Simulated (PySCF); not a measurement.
Compound: nitroaniline, C6H6N2O2.
SMILES: `c1c([N+]([O-])=O)ccc(N)c1`

Linear response at wB97X-D/def2-SVPD (PySCF, frozen core in the response, non-relativistic). Isolated species at its PBE0-D3(BJ)/def2-SVP geometry, gas phase.

Static isotropic polarisability: 100.96 au (14.96 Å³), principal values 53.7, 100.0, 149.1 au.

**Question.** What is the polarisability at 1064 nm and at the sodium D line?

**Answer.** 102.93 au at 1064 nm (+2.0 %), 108.26 au at 589.3 nm (+7.2 %). The rise at 589.3 nm is 3.70 times that at 1064 nm; a pure ω² law gives 3.26. The lowest singlet lies at 301 nm, shorter than both wavelengths.

**Question.** What is the isotropic C6 coefficient between two such molecules, C6 = (3/π)∫α(iω)² dω?

**Answer.** 3603 au (Eh·bohr⁶) by a ten-point quadrature over imaginary frequencies, which is 2150 eV·Å⁶ or 208 J·nm⁶/mol.

**Question.** Which effective excitation energy ω̄ makes London's formula C6 = (3/4)α²ω̄ exact here?

**Answer.** ω̄ = 4·C6/(3α²) = 0.471 Eh = 12.8 eV. A one-pole form α(ω) = α/(1 − ω²/ω̄²) fitted to the 1064 nm value gives 8.4 eV.

**Question.** What n − 1 at the D line would an ideal gas of it have at 273.15 K and 1 atm (2.6868 × 10¹⁹ cm⁻³), by n − 1 = 2π·N·α′?

**Answer.** 27.08 × 10⁻⁴, a formal value whether or not that pressure can be reached.

**Question.** What three-body coefficient follows from the one-pole estimate C9 = (3/4)·α·C6?

**Answer.** 273000 au. This is an estimate from the two numbers above, not a computed integral.

**Question.** How many electrons N does the Slater–Kirkwood formula C6 = (3/4)·√N·α^(3/2) need to give this C6?

**Answer.** N = (4·C6/3)²/α³ = 22.4; the species has 72 electrons in all.

**Question.** The lowest 6 singlets have (eV, f): 4.12, 0.000; 4.43, 0.390; 4.65, 0.000; 4.81, 0.005; 5.59, 0.077; 6.25, 0.001. What share of the static polarisability do they carry in the sum over states α = Σ f/ω²?

**Answer.** 16.71 au, 16.6 % of α; the largest term, 14.69 au, is that of the state at 4.43 eV. Their oscillator strengths add up to 0.47. Higher states carry the rest.

Conformer computed: `[NH2:1][c:2]1[cH:3][cH:4][c:5]([N+:6](=[O:7])[O-:8])[cH:9][cH:10]1`: C4–C5–N6–O7 180°, H–N1–C2–C3 -170°, H–N1–C2–C3 -11°.

wB97X-D is run here without its empirical dispersion term; that term would change no orbital, density or response property at a fixed geometry.

The TDDFT wB97X-D/def2-SVPD run behind this (16 atoms in its input) needed 73 s (wall time) on one thread of Arm Neoverse V1, with a peak memory of 1.2 GiB. The host was shared with other jobs, which can slow a run.
